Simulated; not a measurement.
Run this with the Python package of the program (0.2.0) and show what comes out.

`run_bend.py`:
```python
"""Energy of C2H4OS against one bond angle."""

import dft as az
from ase import Atoms

atoms = Atoms(["C", "S", "C", "O", "H", "H", "H", "H"], positions=[
    [-0.4581, 1.0133, -0.1504],
    [0.4759, 0.1964, 1.0824],
    [0.6333, -1.3492, 0.2664],
    [0.2612, -1.5843, -0.8231],
    [0.0418, 1.1187, -1.1246],
    [-0.7213, 2.0881, 0.1845],
    [-1.4293, 0.5434, -0.3217],
    [1.2888, -2.0836, 0.8308],
])

# start the scan from a relaxed geometry
first = az.Crystal.molecule_from_ase(atoms).calculation()
first = first.basis(gaussian="6-31G*")
first = first.functional("r2SCAN", dispersion="d4")
first = first.relax(force_tolerance=0.02, max_steps=80)
atoms.positions = first.run(threads=1, pin="off").report["positions_ang"]

rows = []
for angle in [90, 100, 110, 120, 135, 150, 165, 179]:
    bent = atoms.copy()
    bent.set_angle(2, 1, 0, angle, indices=[0, 4, 5, 6])
    base = (
        az.Crystal.molecule_from_ase(bent).calculation()
        .basis(gaussian="6-31G*")
        .functional("r2SCAN", dispersion="d4")
    )
    rows.append((angle, base.run(threads=1, pin="off").report["free_energy_ev"]))
floor = min(e for _, e in rows)
for angle, e in rows:
    print(f"angle C2-S1-C0 = {angle:3d} deg   {1000 * (e - floor):9.1f} meV")
```

Running `python run_bend.py` prints:
```text
angle C2-S1-C0 =  90 deg        99.6 meV
angle C2-S1-C0 = 100 deg         0.0 meV
angle C2-S1-C0 = 110 deg       138.1 meV
angle C2-S1-C0 = 120 deg       412.3 meV
angle C2-S1-C0 = 135 deg       983.0 meV
angle C2-S1-C0 = 150 deg      1650.5 meV
angle C2-S1-C0 = 165 deg      2248.5 meV
angle C2-S1-C0 = 179 deg      2527.2 meV
```

The scan is rigid, and the energies are electronic, in a modest basis. The zero is the lowest point of the grid, which needn't be the minimum. Hardware and time: 61 s on 1 thread of Arm Neoverse V1, with other jobs on the host, peak memory 0.22 GiB.
